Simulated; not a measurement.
An input meant for Si(OH)2H2 (SiO2H4) (charge 0, singlet; scaled by 0.96).

```yaml
crystal:
  periodic: [false, false, false]
  atoms:
    - {symbol: Si, position_ang: [-0.217138, 0.503442, 1.300887]}
    - {symbol: O, position_ang: [-0.517138, 0.453442, 1.250887]}
    - {symbol: H, position_ang: [-0.729387, -0.286160, 1.772587]}
    - {symbol: O, position_ang: [1.313364, 0.058305, -0.657683]}
    - {symbol: H, position_ang: [1.752991, -0.718456, -0.395857]}
    - {symbol: H, position_ang: [-0.668460, 1.336167, -1.003525]}
    - {symbol: H, position_ang: [-0.920569, -1.024281, -0.672846]}
basis:
  gaussian: {orbitals: def2-SVP, final_grid: {core_spheres: 8, valence_spheres: 7, degree: 23}}
hamiltonian: {xc: {name: BLYP}}
scf: {lower_state_search: off}
output: {forces: true}
```

```sh
$ dft run in.yaml --threads 2 --pin off --events-out ev --progress --plain --max-ram 4352MiB
```

Output, abridged:

```
Functional definition: BLYP
714 factors; their error is unknown
mean field evaluation 1: about -10792.6208 eV, gradient 1.2e2 eV
mean field evaluation 2: about -10632.5214 eV, gradient 2.3e2 eV
mean field evaluation 4: about -10803.5076 eV, gradient 5.9e1 eV
mean field evaluation 8: about -10821.2399 eV, gradient 3.7e1 eV
mean field evaluation 16: about -10826.6649 eV, gradient 1.3e-2 eV
a density is far from that of the atoms, so the factors are made again for it
710 factors; integrals over basis functions are off by at most 3.1e-4 eV
mean field -10826.57365187 eV, -397.8692431911 hartree, gradient 2.8e-6 eV, S^2 0.000000; 0 other end points of the search recorded, 0 dependent functions left out
reference -10826.57390553 eV, -397.8692525130 hartree; 17, 17 occupied and 49, 49 virtual orbitals, 710 factors
Total energy: -10826.57390553 eV, -397.8692525130 hartree
Atom 0 at    -0.217138     0.503442     1.300887 Å, force  8877.024096  1481.902622  1477.355349 eV/Å
Atom 1 at    -0.517138     0.453442     1.250887 Å, force -8870.000940 -1462.491774 -1493.333844 eV/Å
Atom 2 at    -0.729387    -0.286160     1.772587 Å, force    -5.602204   -19.568371    12.838152 eV/Å
Atom 3 at     1.313364     0.058305    -0.657683 Å, force    -3.191410     1.952445     0.996628 eV/Å
Atom 4 at     1.752991    -0.718456    -0.395857 Å, force     1.812064    -2.485576     0.970535 eV/Å
Atom 5 at    -0.668460     1.336167    -1.003525 Å, force    -0.403205    -0.535729     0.844639 eV/Å
Atom 6 at    -0.920569    -1.024281    -0.672846 Å, force     0.361598     1.226383     0.328541 eV/Å
Dipole moment:    -0.472762    -0.161469     0.587644 e Å
Checks for a lower state left out: stability, starts, cluster_reference, orbital_swaps, neighbouring_geometries, increment
```

In this input one atom was put on top of another. The run converged. The result belongs to that input, not to the species as meant.

Run time: the calculation behind this (7 atoms in its input) took 1.3 s of wall time on 2 threads of Intel Xeon at 2.7 GHz. The host was shared, so the time is rough. The program was a development build.
